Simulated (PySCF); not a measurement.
Gas-phase reaction: (CH3)3N + 4 C2H2 (acetylene) = CH3NH2 + 2 C5H6 (cyclopentadiene)

Energies from PySCF, thermal terms from the rigid-rotor harmonic-oscillator model, ideal gas at 1 bar. † marks an energy on the PBE0/def2-TZVP geometry and frequencies; other levels use their own. MP2 and CCSD(T) freeze the core. 6-31G* has spherical d functions here. All species are closed-shell singlets. B3LYP is the form with VWN-RPA correlation. MP2 isn't extrapolated to the basis-set limit; its ΔH°(298 K) is -670.6 kJ in def2-SVP and -653.0 kJ in def2-TZVPP. CCSD(T) isn't extrapolated to the basis-set limit. The harmonic model lacks anharmonicity and excited electronic states, which grow with temperature; levels with a mode under 35 cm⁻¹ are left out. Internal rotation in (CH3)3N, CH3NH2 is treated as a harmonic vibration of one conformer, which makes the entropy rough.

ΔH° and ΔS° at 298 K: B3LYP/6-31G* -693 kJ, -308 J/K; B3LYP/def2-TZVP† -628 kJ, -302 J/K; CCSD(T)/def2-SVP† -662 kJ, -302 J/K; HF/6-31G* -627 kJ, -297 J/K; M06-2X/def2-TZVP† -641 kJ, -302 J/K; MP2/def2-SVP† -671 kJ, -302 J/K.

With the heat capacities included, give log10 K (1 bar) at 1000, 1200, 1400, 1600, 2000 K from B3LYP/6-31G*, B3LYP/def2-TZVP†, CCSD(T)/def2-SVP†, HF/6-31G*, M06-2X/def2-TZVP†, MP2/def2-SVP†.


| T (K) | B3LYP/6-31G* | B3LYP/def2-TZVP† | CCSD(T)/def2-SVP† | HF/6-31G* | M06-2X/def2-TZVP† | MP2/def2-SVP† |
|---|---|---|---|---|---|---|
| 1000 | 19.0 | 16.0 | 17.8 | 16.3 | 16.7 | 18.3 |
| 1200 | 12.9 | 10.4 | 11.9 | 10.7 | 11.0 | 12.3 |
| 1400 | 8.5 | 6.5 | 7.8 | 6.7 | 6.9 | 8.1 |
| 1600 | 5.2 | 3.5 | 4.6 | 3.7 | 3.9 | 4.9 |
| 2000 | 0.6 | -0.6 | 0.3 | -0.4 | -0.3 | 0.5 |
